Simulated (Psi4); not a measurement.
# CH4NSi (SMILES [H]/N=C/[SiH2]) at USVWN5/def2-SVPD

Aim: the vertical electron affinity of CH4NSi at USVWN5/def2-SVPD, from 2 runs. 

Program for the calculation: Psi4 1.11.

1 further run of the same task is left out (set aside as unsound or not needed).

### 1 The structure to begin with

The species is CH4NSi (7 atoms), meant as a doublet with charge 0. SMILES: `[H]/N=C/[SiH2]`. Geometry: relaxed at GFN2-xTB.

Bond lengths: N1–C2 1.286 Å, C2–Si3 1.829 Å, N1–H4 1.018 Å, C2–H5 1.102 Å, Si3–H6 1.445 Å, Si3–H7 1.453 Å. Angles: N1–C2–Si3 119.7°, N1–C2–H5 123.0°, Si3–C2–H5 117.4°, C2–N1–H4 114.6°, C2–Si3–H6 123.1°, C2–Si3–H7 118.6°, H6–Si3–H7 118.3°.

### 2 Energy and gradient at USVWN5/def2-SVPD

Input file calc.py:

```python
import psi4

psi4.set_memory('1600 MB')
psi4.set_num_threads(1)
psi4.core.set_output_file('run.log', False)

geom = psi4.geometry("""
0 2
N     -2.92692121    -0.24972731    -0.30127904
C     -0.59344959    -0.22136252    -0.97908600
Si     1.86370460     0.38070423     1.37505921
H     -4.17020982    -0.59566057    -1.72894823
H      0.02039014    -0.54713240    -2.94139651
H      1.32082407     0.83102596     4.01345704
H      4.48568070     0.40213372     0.56219352
units au
symmetry c1
no_reorient
no_com
""")

psi4.set_options({
    'basis': 'def2-SVPD',
    'reference': 'uks',
    'puream': True,
    'e_convergence': 1e-09,
    'd_convergence': 1e-08,
    'scf_type': 'pk',
    'dft_radial_points': 99,
    'dft_spherical_points': 590,
    'maxiter': 200,
})

e_tot, wfn = psi4.gradient("scf", dft_functional={"name": "SVWN5", "x_functionals": {"LDA_X": {}}, "c_functionals": {"LDA_C_VWN": {}}}, return_wfn=True)
psi4.oeprop(wfn, "LOWDIN_CHARGES", "DIPOLE", "MULLIKEN_CHARGES", title="SCF")
print('gradient / Eh bohr^-1')
print(e_tot.np.round(6))
print(f'energy = {wfn.energy():.10f} Eh')
for k, v in sorted(psi4.core.scalar_variables().items()):
    print(f'{k:45s} {v:18.10f}')
```

On the command line:

```
python calc.py
```

run.log:

```text
[...]
  Running in c1 symmetry.
[...]
  Nuclear repulsion =   91.149019506951177
[...]
  Multiplicity = 2
[...]
  Nalpha       = 16
  Nbeta        = 15
[...]
    Number of basis functions: 96
[...]
   @UKS iter   1:  -382.04732986609838    1.10480e-01   9.42737e-03 DIIS/ADIIS
[...]
   @UKS iter  14:  -382.52712972387474   -4.03588e-12   6.11765e-09 DIIS
[...]
   @S^2 Observed:                7.536838437E-01
[...]
  @UKS Final Energy:  -382.52712972387474
   => Energetics <=
    Nuclear Repulsion Energy =             91.1490195069511770
    One-Electron Energy =                -709.3719807157544892
    Two-Electron Energy =                 268.2960471841373078
    DFT Exchange-Correlation Energy =     -32.6002156992087251
    Empirical Dispersion Energy =           0.0000000000000000
    VV10 Nonlocal Energy =                  0.0000000000000000
    Total Energy =                       -382.5271297238747366
[...]
  -Total Gradient:
     Atom            X                  Y                   Z
    ------   -----------------  -----------------  -----------------
       1       -0.002643436170    -0.002538217399    -0.012296965381
       2        0.002871557825    -0.001676593242    -0.010406285898
       3        0.007888303575     0.003078349699     0.013985568942
       4        0.005432237688     0.002309310554     0.010195162752
       5       -0.004077961099     0.001606413671     0.010359658649
       6        0.005662419390    -0.002699458275    -0.016685524535
       7       -0.015128039397    -0.000078767889     0.004852080313
[...]
 Multipole Moments:
 ------------------------------------------------------------------------------------
     Multipole            Electronic (a.u.)      Nuclear  (a.u.)        Total (a.u.)
 ------------------------------------------------------------------------------------
 L = 1.  Multiply by 2.5417464519 to convert [e a0] to [Debye]
 Dipole X            :         -3.2571332            3.6994035            0.4422702
 Dipole Y            :         -2.3999031            2.3439596           -0.0559435
 Dipole Z            :        -11.6312769           11.1726655           -0.4586114
 Magnitude           :                                                    0.6395757
[...]
  Mulliken Charges: (a.u.)
   Center  Symbol    Alpha    Beta     Spin     Total
       1     N     3.66831  3.44154  0.22677 -0.10986
       2     C     2.89282  2.91075 -0.01792  0.19643
       3    SI     7.53682  6.65068  0.88614 -0.18750
       4     H     0.49406  0.49491 -0.00085  0.01103
       5     H     0.61273  0.61688 -0.00415 -0.22961
       6     H     0.39862  0.43716 -0.03853  0.16422
       7     H     0.39663  0.44808 -0.05145  0.15529
   Total alpha = 16.00000, Total beta = 15.00000, Total charge = -0.00000
  Lowdin Charges: (a.u.)
[...]
```

Standard output:

```text
gradient / Eh bohr^-1
[[-2.6430e-03 -2.5380e-03 -1.2297e-02]
 [ 2.8720e-03 -1.6770e-03 -1.0406e-02]
 [ 7.8880e-03  3.0780e-03  1.3986e-02]
 [ 5.4320e-03  2.3090e-03  1.0195e-02]
 [-4.0780e-03  1.6060e-03  1.0360e-02]
 [ 5.6620e-03 -2.6990e-03 -1.6686e-02]
 [-1.5128e-02 -7.9000e-05  4.8520e-03]]
energy = -382.5271297239 Eh
CURRENT ENERGY                                   -382.5271297239
CURRENT REFERENCE ENERGY                         -382.5271297239
DD SOLVATION ENERGY                                 0.0000000000
DFT FUNCTIONAL TOTAL ENERGY                      -382.5271297239
DFT TOTAL ENERGY                                 -382.5271297239
DFT VV10 ENERGY                                     0.0000000000
DFT XC ENERGY                                     -32.6002156992
GRID ELECTRONS ALPHA                               15.9999997482
GRID ELECTRONS BETA                                14.9999998860
GRID ELECTRONS TOTAL                               30.9999996342
NUCLEAR REPULSION ENERGY                           91.1490195070
ONE-ELECTRON ENERGY                              -709.3719807158
PCM POLARIZATION ENERGY                             0.0000000000
PE ENERGY                                           0.0000000000
SCF ITERATION ENERGY                             -382.5271297239
SCF ITERATIONS                                     14.0000000000
SCF TOTAL ENERGY                                 -382.5271297239
TWO-ELECTRON ENERGY                               268.2960471841
XC GRID RADIAL POINTS                              99.0000000000
XC GRID SPHERICAL POINTS                          590.0000000000
XC GRID TOTAL POINTS                           392797.0000000000
```

Wall time 28 s (1 thread of Intel Xeon Platinum 8488C (Sapphire Rapids), shared host); peak memory 0.64 GiB.

### 3 The singlet anion at the same level

Input file ch4nsi.py:

```python
import psi4

psi4.set_memory(1600000000)
psi4.set_num_threads(1)
psi4.set_output_file('output.dat', False)

m = psi4.geometry("""
-1 1
N     -1.548860    -0.132150    -0.159430
C     -0.314040    -0.117140    -0.518110
Si     0.986230     0.201460     0.727650
H     -2.206780    -0.315210    -0.914920
H      0.010790    -0.289530    -1.556520
H      0.698950     0.439760     2.123830
H      2.373720     0.212800     0.297500
units angstrom
symmetry c1
no_reorient
no_com
""")

options = {'basis': 'def2-SVPD', 'puream': True, 'e_convergence': 1e-09, 'd_convergence': 1e-08, 'scf_type': 'pk', 'dft_radial_points': 99, 'dft_spherical_points': 590}
psi4.set_options(options)

E, wfn = psi4.gradient("scf", dft_functional={"name": "SVWN5", "x_functionals": {"LDA_X": {}}, "c_functionals": {"LDA_C_VWN": {}}}, return_wfn=True)
psi4.oeprop(wfn, "MULLIKEN_CHARGES", "DIPOLE", "LOWDIN_CHARGES", title="SCF")
print('gradient / Eh bohr^-1')
print(E.np.round(6))
print(f'energy = {wfn.energy():.10f} Eh')
```

On the command line:

```
python ch4nsi.py
```

output.dat:

```text
[...]
  Running in c1 symmetry.
[...]
  Nuclear repulsion =   91.149019540174649
[...]
  Multiplicity = 1
[...]
  Nalpha       = 16
  Nbeta        = 16
[...]
    Number of basis functions: 96
[...]
   @RKS iter   1:  -381.68864267385482    4.69167e-01   1.26693e-02 ADIIS/DIIS
[...]
   @RKS iter  14:  -382.56249781168481   -2.50111e-12   6.27931e-09 DIIS
[...]
  @RKS Final Energy:  -382.56249781168481
   => Energetics <=
    Nuclear Repulsion Energy =             91.1490195401746490
    One-Electron Energy =                -716.5599678905897463
    Two-Electron Energy =                 275.6857010255235991
    DFT Exchange-Correlation Energy =     -32.8372504867933159
    Empirical Dispersion Energy =           0.0000000000000000
    VV10 Nonlocal Energy =                  0.0000000000000000
    Total Energy =                       -382.5624978116848069
[...]
  -Total Gradient:
     Atom            X                  Y                   Z
    ------   -----------------  -----------------  -----------------
       1        0.035976359494     0.000310344988    -0.010996945588
       2       -0.031333778667    -0.006492824760    -0.024116955027
       3        0.010078120340     0.005519084602     0.026960360262
       4        0.004785927049     0.002171973079     0.009825002587
       5       -0.005716596585     0.002006839150     0.013047370023
       6        0.005095082837    -0.003241045535    -0.019602478616
       7       -0.018880036278    -0.000273328144     0.004887377009
[...]
 Multipole Moments:
 ------------------------------------------------------------------------------------
     Multipole            Electronic (a.u.)      Nuclear  (a.u.)        Total (a.u.)
 ------------------------------------------------------------------------------------
 L = 1.  Multiply by 2.5417464519 to convert [e a0] to [Debye]
 Dipole X            :         -3.9707857            3.6994035           -0.2713823
 Dipole Y            :         -2.5647457            2.3439596           -0.2207861
 Dipole Z            :        -12.2535772           11.1726656           -1.0809117
 Magnitude           :                                                    1.1361183
[...]
  Mulliken Charges: (a.u.)
   Center  Symbol    Alpha    Beta     Spin     Total
       1     N     3.63844  3.63844  0.00000 -0.27688
       2     C     2.86232  2.86232  0.00000  0.27536
       3    SI     7.43119  7.43119  0.00000 -0.86238
       4     H     0.54771  0.54771  0.00000 -0.09542
       5     H     0.67814  0.67814  0.00000 -0.35628
       6     H     0.43294  0.43294  0.00000  0.13411
       7     H     0.40925  0.40925  0.00000  0.18149
   Total alpha = 16.00000, Total beta = 16.00000, Total charge = -1.00000
  Lowdin Charges: (a.u.)
[...]
```

The script printed:

```text
gradient / Eh bohr^-1
[[ 0.035976  0.00031  -0.010997]
 [-0.031334 -0.006493 -0.024117]
 [ 0.010078  0.005519  0.02696 ]
 [ 0.004786  0.002172  0.009825]
 [-0.005717  0.002007  0.013047]
 [ 0.005095 -0.003241 -0.019602]
 [-0.01888  -0.000273  0.004887]]
energy = -382.5624978117 Eh
```

Wall time 18 s (1 thread of Intel Xeon Platinum 8488C (Sapphire Rapids), shared host); peak memory 0.64 GiB.

### 4 What came out

At USVWN5/def2-SVPD:

```
                                                            quantity          value
                                        doublet CH4NSi: total energy  -382.52713 Eh
                                       doublet CH4NSi: dipole moment         1.63 D
                  doublet CH4NSi: HOMO energy (highest over α and β)       -4.73 eV
                   doublet CH4NSi: LUMO energy (lowest over α and β)       -3.82 eV
                                                doublet CH4NSi: ⟨S²⟩          0.754
                            doublet CH4NSi: largest force on an atom     0.917 eV/Å
                                         singlet anion: total energy  -382.56250 Eh
                                          singlet anion: HOMO energy        1.89 eV
                                          singlet anion: LUMO energy        4.34 eV
singlet anion: HOMO–LUMO gap (to an unbound level, set by the basis)        2.45 eV
                             singlet anion: largest force on an atom     2.060 eV/Å
                   vertical electron affinity (to the singlet anion)       0.962 eV
```

In words: At fixed nuclei the extra electron is bound by 0.96 eV (92.9 kJ/mol). The largest force (doublet CH4NSi) is 0.92 eV/Å: the shape isn't a stationary point for this species at this level. Mulliken charges (singlet anion) run from -0.86 on Si3 to +0.28 on C2; in a basis this large or diffuse they mean little. The HOMO (singlet anion) lies at positive energy, 1.89 eV, as semi-local functionals often give for anions; only total energies tell whether the electron is bound.
